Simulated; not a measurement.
**Appearance energy of a fragment ion: C6H12 → [C3H7]+ + C3H5 + e⁻**

Species: C6H12 (4-methyl-1-pentene) `C=CCC(C)C`, singlet; [C3H7]+ `C[CH+]C`, singlet; C3H5 `[CH2]C=C`, doublet. 

Shapes, held fixed at every level: PBE0-D4/def2-TZVP. Flexible molecules stand in one conformer, not always the lowest. Programs: an electronic-structure code. Electronic energies: no zero-point or thermal term.

| level | kind | ΔE (eV) |
| --- | --- | --- |
| HF/def2-TZVPP | Hartree–Fock | +8.71 |
| PBE-D4/def2-TZVPP | GGA | +10.41 |
| r2SCAN-D4/def2-TZVPP | meta-GGA | +10.26 |
| B3LYP-D4/def2-TZVPP | global hybrid | +10.42 |
| PBE0-D4/def2-TZVPP | global hybrid | +10.54 |
| wB97M-V/def2-TZVPP | range-separated hybrid | +10.58 |
| B2PLYP/def2-TZVPP | double hybrid | +10.41 |

B2PLYP/def2-TZVPP gives ΔE = +10.41 eV; the levels span +8.71 to +10.58. The median of the levels is +10.41. No measured value is set beside it here. Spin contamination: C3H5 (⟨S²⟩ up to 0.95). Open shells run unrestricted unless RO is named. The onset seen in experiment also holds zero-point changes and kinetic shifts.

Timing: 23 timed runs behind this (inputs of 8 to 18 atoms) took 1.8 to 72 s of wall time each (median 4 s), on 2 threads of AMD EPYC 7R13 (where recorded), plus one NVIDIA H100 GPU for 7 of the runs. Some hosts and some GPUs were shared, and the program was a development build.
